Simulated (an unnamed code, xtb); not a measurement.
PBE-D3(BJ) against PBE0-D3(BJ) for [hydrogen isocyanide]+, multiplicity 2. Each level is taken at its own relaxed geometries (xtb for GFN1-xTB; the unnamed code for the rest; where no basis is named, def2-TZVP; DFT functionals carry a dispersion term only where D3 is named; B3LYP without a tag has the VWN-RPA local term).

The structure compared is the lowest at PBE0-D3(BJ) among those that both levels reach and that pass the checks made (modes over 15 cm⁻¹, clear bonding, no singlet with degenerate open orbitals and, where defined, T1 under 0.022 for singlets or 0.03 for open shells and <S²> within 0.1 of the pure value). Its geometry at PBE0-D3(BJ):

```xyz
3

C      1.0776     0.1850     0.0000
N     -0.0361    -0.0062     0.0000
H     -1.0414    -0.1788     0.0000
```
Charge +1, spin multiplicity 2.

```
quantity                               GFN1-xTB  B3LYP/6-31G*  PBE-D3(BJ)  PBE0-D3(BJ)
-------------------------------------  --------  ------------  ----------  -----------
mean N–C bond (Å)                         1.139         1.141           …        1.130
mean N–H bond (Å)                         1.022         1.023           …        1.020
highest mode (cm⁻¹)                        3306          3596           …         3578
harmonic zero-point energy (kcal/mol)      9.61         10.18           …        10.28
```

Estimate the withheld PBE-D3(BJ) values from the levels shown.


- mean N–C bond (Å), PBE-D3(BJ): 1.141
- mean N–H bond (Å), PBE-D3(BJ): 1.028
- highest mode (cm⁻¹), PBE-D3(BJ): 3474
- harmonic zero-point energy (kcal/mol), PBE-D3(BJ): 9.78

PBE-D3(BJ) − PBE0-D3(BJ): mean N–C bond (Å) +0.011; mean N–H bond (Å) +0.009; highest mode (cm⁻¹) -104; harmonic zero-point energy (kcal/mol) -0.50.

The ab initio and DFT runs are unrestricted. Only some starts were tried; other isomers or loose complexes may lie lower. Modes are matched by rank, not by symmetry. CCSD(T) was run as well and its T1 diagnostic is 0.037 or more at all its ends: a warning sign that the checks above can't see in DFT.

PBE0-D3(BJ) is itself an approximate functional, so these are differences between two approximations. Differences are taken before rounding.
Like structures have the same bonds, angles within 12° and torsions within 30°; open shells and d-metal species must also agree within 0.045 Å and 12 % in the top mode, and such a diatomic may not be both longer by over 0.015 Å and stiffer by over 3 % at one level, to screen out the grossest mismatches of electronic state.
GFN1-xTB: This xTB method has no spin polarisation; the multiplicity only sets the occupations.
Bonds are judged by distance (1.2 times the sum of covalent radii, 1.32 for bridging hydrogen, 1.5 where pieces are held stiffly; atoms across a flat four-ring of two O, N, S or halogen bridges, and doubly bridged s-block atoms, are not joined).
